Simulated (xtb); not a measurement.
xtb input (GFN-FF):

```bash
xtb mol.xyz --gfnff --opt tight --chrg 0 --uhf 0
```
mol.xyz:
```
2

H     -0.00000000    -0.00000000    -0.37201156
H      0.00000000     0.00000000     0.37201156
```

Output:

```
           -------------------------------------------------
          |                Calculation Setup                |
           -------------------------------------------------

          ==================== Thresholds ====================
          CN  :   150.00000
          rep :   500.00000
          disp:  2500.00000
          HB1 :   250.00000
          HB2 :   450.00000

          Pauling EN used:
          Z : 1  EN :  2.20
          electric field strengths (au): 0.000

           -------------------------------------------------
          |           Force Field Initialization            |
           -------------------------------------------------

          distances ...
          ----------------------------------------
          generating topology and atomic info file ...
          pair mat ...
          computing topology distances matrix with Floyd-Warshall algo ...
          making topology EEQ charges ...
          #fragments for EEQ constrain: 1
          ----------------------------------------
          generating topology and atomic info file ...
          pair mat ...
          computing topology distances matrix with Floyd-Warshall algo ...
          making topology EEQ charges ...
          #fragments for EEQ constrain: 1
          rings ...
          # BATM   0
          # H in HB   0

  atom   neighbors  erfCN metchar sp-hybrid imet pi  qest     coordinates
    1  H       1    0.89   0.07         0    0    0   0.000   -0.000000   -0.000000   -0.703000
    2  H       1    0.89   0.07         0    0    0   0.000    0.000000    0.000000    0.703000

          #atoms :   2
          #bonds :   1
          #angl  :   0
          #tors  :   0
          #nmol  :   1
          #optfrag :   1
           -------------------------------------------------
          |                   G F N - F F                   |
          |          A general generic force-field          |
          |                  Version 1.0.3                  |
           -------------------------------------------------
          Number of HB bonds (bound hydrogen)     0
          Number of HB bonds (unbound hydrogen)   0
          Number of XB bonds                      0

 E+G (total)                   0 d,  0 h,  0 min,  0.000 sec
 distance/D3 list               ...        0 min,  0.000 sec (  1.561%)
 non bonded repulsion           ...        0 min,  0.000 sec (  5.689%)
 dCN                            ...        0 min,  0.000 sec (  2.798%)
 EEQ energy and q               ...        0 min,  0.000 sec ( 22.481%)
 D3                             ...        0 min,  0.000 sec ( 19.253%)
 EEQ gradient                   ...        0 min,  0.000 sec (  8.509%)
 bonds                          ...        0 min,  0.000 sec (  8.831%)
 bend and torsion               ...        0 min,  0.000 sec (  0.941%)
 bonded ATM                     ...        0 min,  0.000 sec (  0.633%)
 HB/XB (incl list setup)        ...        0 min,  0.000 sec ( 18.728%)

         :::::::::::::::::::::::::::::::::::::::::::::::::::::
         ::                     SUMMARY                     ::
         :::::::::::::::::::::::::::::::::::::::::::::::::::::
         :: total energy              -0.162108168048 Eh    ::
         :: gradient norm              0.075403320110 Eh/a0 ::
         ::.................................................::
         :: bond energy               -0.177399145926 Eh    ::
         :: angle energy               0.000000000000 Eh    ::
         :: torsion energy             0.000000000000 Eh    ::
         :: repulsion energy           0.015339071496 Eh    ::
         :: electrostat energy        -0.000000000000 Eh    ::
         :: dispersion energy         -0.000048093618 Eh    ::
         :: HB energy                  0.000000000000 Eh    ::
         :: XB energy                  0.000000000000 Eh    ::
         :: bonded atm energy          0.000000000000 Eh    ::
         :: external energy            0.000000000000 Eh    ::
         :: add. restraining           0.000000000000 Eh    ::
         :: total charge              -0.000000000000 e     ::
         :::::::::::::::::::::::::::::::::::::::::::::::::::::

      -----------------------------------------------------------
     |                   =====================                   |
     |                        A N C O P T                        |
     |                   =====================                   |
     |               Approximate Normal Coordinate               |
     |                Rational Function Optimizer                |
      -----------------------------------------------------------
      -----------------------------------------------------------
     |                   =====================                   |
     |                        A N C O P T                        |
     |                   =====================                   |
     |               Approximate Normal Coordinate               |
     |                Rational Function Optimizer                |
      -----------------------------------------------------------

          ...................................................
          :                      SETUP                      :
          :.................................................:
          :   optimization level             tight          :
          :   max. optcycles                   200          :
          :   ANC micro-cycles                  20          :
          :   degrees of freedom                 1          :
          :.................................................:
          :   RF solver                   davidson          :
          :   write xtbopt.log                true          :
          :   linear (good luck)              true          :
          :   energy convergence         0.1000000E-05 Eh   :
          :   grad. convergence          0.8000000E-03 Eh/α :
          :   maxmium RF displ.          1.0000000          :
          :   Hlow (freq-cutoff)         0.1000000E-01      :
          :   Hmax (freq-cutoff)         5.0000000          :
          :   S6 in model hess.         20.0000000          :
          ...................................................

generating ANC from exact Hessian ...
Using GFN-FF Lindh-Hessian
 Shifting diagonal of input Hessian by    0.0000000000000000
 Lowest  eigenvalues of input Hessian
    0.000000    0.000000    0.000000    0.000000    0.000000    0.771286
 Highest eigenvalues
    0.000000    0.000000    0.000000    0.000000    0.000000    0.771286

........................................................................
.............................. CYCLE    1 ..............................
........................................................................
     iter. time                 ...        0 min,  0.000 sec
 * total energy  :    -0.1621082 Eh     change        0.0000000E+00 Eh
   gradient norm :     0.0754033 Eh/α   predicted     0.0000000E+00 (   0.00%)
   displ. norm   :     0.0968462 α      lambda       -0.7302526E-02
   maximum displ.:     0.0968462 α      in ANC's #1, #1, #1, ...

........................................................................
.............................. CYCLE    2 ..............................
........................................................................
     iter. time                 ...        0 min,  0.000 sec
 * total energy  :    -0.1616581 Eh     change        0.4500553E-03 Eh
   gradient norm :     0.0860378 Eh/α   predicted    -0.3685508E-02 (-918.90%)
   displ. norm   :     0.0514761 α      lambda       -0.4428889E-02
   maximum displ.:     0.0514761 α      in ANC's #1, #1, #1, ...

........................................................................
.............................. CYCLE    3 ..............................
........................................................................
     iter. time                 ...        0 min,  0.000 sec
 * total energy  :    -0.1638541 Eh     change       -0.2195985E-02 Eh
   gradient norm :     0.0009821 Eh/α   predicted    -0.2220311E-02 (   1.11%)
   displ. norm   :     0.0008714 α      lambda       -0.5712593E-06
   maximum displ.:     0.0008714 α      in ANC's #1, #1, #1, ...

........................................................................
.............................. CYCLE    4 ..............................
........................................................................
     iter. time                 ...        0 min,  0.000 sec
 * total energy  :    -0.1638543 Eh     change       -0.2171223E-06 Eh
   gradient norm :     0.0004839 Eh/α   predicted    -0.2852521E-06 (  31.38%)
   displ. norm   :     0.0002877 α      lambda       -0.8862164E-07
   maximum displ.:     0.0002877 α      in ANC's #1, #1, #1, ...

   *** GEOMETRY OPTIMIZATION CONVERGED AFTER 4 ITERATIONS ***

------------------------------------------------------------------------
 total energy gain   :        -0.0017461 Eh       -1.0957 kcal/mol
 total RMSD          :         0.0326977 a0        0.0173 Å
 total power (kW/mol):        -1.1461269 (step)-7282.1862 (real)
------------------------------------------------------------------------

 ANCopt (total)                0 d,  0 h,  0 min,  0.001 sec
 optimizer setup                ...        0 min,  0.000 sec (  9.428%)
 model hessian                  ...        0 min,  0.000 sec (  2.282%)
 ANC generation                 ...        0 min,  0.000 sec ( 10.869%)
 coordinate transformation      ...        0 min,  0.000 sec (  2.051%)
 single point calculation       ...        0 min,  0.000 sec ( 23.097%)
 optimization log               ...        0 min,  0.000 sec ( 20.160%)
 hessian update                 ...        0 min,  0.000 sec (  1.028%)
 rational function              ...        0 min,  0.000 sec ( 11.208%)

================
 final structure:
================
2
 xtb: 6.7.1
H            0.00000000000000       -0.00000000000000       -0.38931443543506
H            0.00000000000000        0.00000000000000        0.38931443543506
Note: The following floating-point exceptions are signalling: IEEE_UNDERFLOW_FLAG IEEE_DENORMAL
normal termination of xtb

 Bond Distances (Angstroems)
 ---------------------------
H1-H2=0.7786         H2-H1=0.7786
 H  H  Rav=0.7786 sigma=0.0000  Rmin=0.7786  Rmax=0.7786     1

 selected bond angles (degree)
 --------------------

 selected dihedral angles (degree)
 ---------------------------------

           -------------------------------------------------
          |                Final Singlepoint                |
           -------------------------------------------------
         :::::::::::::::::::::::::::::::::::::::::::::::::::::
         ::                     SUMMARY                     ::
         :::::::::::::::::::::::::::::::::::::::::::::::::::::
         :: total energy              -0.163854314776 Eh    ::
         :: gradient norm              0.000483944812 Eh/a0 ::
         ::.................................................::
         :: bond energy               -0.174548560066 Eh    ::
         :: angle energy               0.000000000000 Eh    ::
         :: torsion energy             0.000000000000 Eh    ::
         :: repulsion energy           0.010744075682 Eh    ::
         :: electrostat energy         0.000000000000 Eh    ::
         :: dispersion energy         -0.000049830392 Eh    ::
         :: HB energy                  0.000000000000 Eh    ::
         :: XB energy                  0.000000000000 Eh    ::
         :: bonded atm energy          0.000000000000 Eh    ::
         :: external energy            0.000000000000 Eh    ::
         :: add. restraining           0.000000000000 Eh    ::
         :: total charge               0.000000000000 e     ::
         :::::::::::::::::::::::::::::::::::::::::::::::::::::

           -------------------------------------------------
          |                Property Printout                |
           -------------------------------------------------

molecular dipole:
                 x           y           z       tot (Debye)
 q only:        0.000       0.000       0.000       0.000
           -------------------------------------------------
          |                Geometry Summary                 |
           -------------------------------------------------

      molecular mass/u    :        2.0158815
   center of mass at/Å    :        0.0000000      -0.0000000       0.0000000
  moments of inertia/u·Å² :        0.2917381E-68   0.3055386E+00   0.3055386E+00
rotational constants/cm⁻¹ :        0.5778344E+70   0.5517349E+02   0.5517349E+02

 * 1 selected distances

     #   Z          #   Z                                           value/Å
     0   0          0   0                                         0.0000000 (max)

 * 0 distinct bonds (by element types)

   Z      Z             #   av. dist./Å        max./Å        min./Å

optimized geometry written to: xtbopt.xyz

           -------------------------------------------------
          | TOTAL ENERGY               -0.163854314776 Eh   |
          | GRADIENT NORM               0.000483944812 Eh/α |
           -------------------------------------------------
########################################################################
[WARNING] Runtime exception occurred
-1- gfnff_setup: Could not read topology file.
########################################################################

------------------------------------------------------------------------
------------------------------------------------------------------------
 total:
 SCF:
 ANC optimizer:
```
